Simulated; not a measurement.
Born–Oppenheimer molecular dynamics of C$_{3}$H$_{6}$O$_{2}$ (11 atoms, charge 0, multiplicity 1). It starts at the highest image of a converged band. Of that band: Neighbouring images differ by up to 1.6 eV, so the band resolves the path poorly. A vibrational analysis at the climbing image gives 2 clearly imaginary modes (377i, 179i cm⁻¹): a point of higher order. A lower path may pass nearby, or the ends, which weren't checked, may share the extra mode.

Level of theory: UKS LDA/6-31G.

```
ensemble                      : NVE (velocity Verlet)
time step                     : 0.5 fs
steps asked                   : 200
starting velocities drawn for : 300 K
seed                          : 10274
```

First frame:

```xyz
11
Properties=species:S:1:pos:R:3
O -1.478 0.938 -0.166
C -0.121 0.608 0.249
C 0.003 -0.445 1.316
O 0.483 -1.578 -0.116
C 0.559 -0.242 -0.811
H -1.580 1.914 -0.289
H 0.426 1.541 0.509
H 1.260 -1.641 0.523
H -1.010 -0.826 1.588
H 1.601 0.007 -1.080
H -0.078 -0.333 -1.703
```

Task: What does the run give?

Result: The run went to its last step.

```
steps done                                               : 200
time covered                                             : 100 fs
mean temperature over the second half                    : 218 K
spread of the potential energy over the second half      : 4.6 meV per atom
mean potential energy of the second half above the start : 8.7 meV per atom
```

The conserved energy stayed within 0.15 meV per atom of its start (net change 0.08 meV per atom), so the integration is sound. A run of 0.1 ps of so small a system gives no equilibrium averages. The orbitals were unrestricted but ended closed-shell. Limits of this set-up: no polarisation functions.

Task: What happens to the structure?

Result: Between its relaxed ends the band would form O4–H8 and break C3–O4, C3–H8. These pairs go: O4–H8 1.01 → 0.99 Å, C3–O4 1.89 → 1.85 Å, C3–H8 1.91 → 2.36 Å. In the last frame they stand as after the step (other bonds may differ from the relaxed reactants and products). It ends as one piece, C3H6O2. Pairs count as bonded within 1.25 times the sum of covalent radii (0.12 Å more for H–H). This is one draw of velocities; another would differ in detail.

Task: How do temperature and energy run in time?

Result: 
| time (fs) | T (K) | potential energy less start (eV) | conserved less start (meV/atom) |
| --- | --- | --- | --- |
| 0 | 300 | 0.000 | 0.00 |
| 8 | 77 | 0.261 | 0.14 |
| 16 | 185 | 0.135 | 0.04 |
| 24 | 158 | 0.166 | 0.08 |
| 32 | 169 | 0.154 | 0.10 |
| 40 | 227 | 0.086 | 0.05 |
| 48 | 205 | 0.112 | 0.08 |
| 56 | 229 | 0.084 | 0.07 |
| 64 | 223 | 0.090 | 0.08 |
| 72 | 147 | 0.178 | 0.07 |
| 80 | 254 | 0.054 | 0.06 |
| 88 | 184 | 0.136 | 0.11 |
| 96 | 276 | 0.029 | 0.05 |

Run time: 11 min on 1 thread of AMD EPYC (Zen 3) (shared host), peak memory 0.13 GiB.
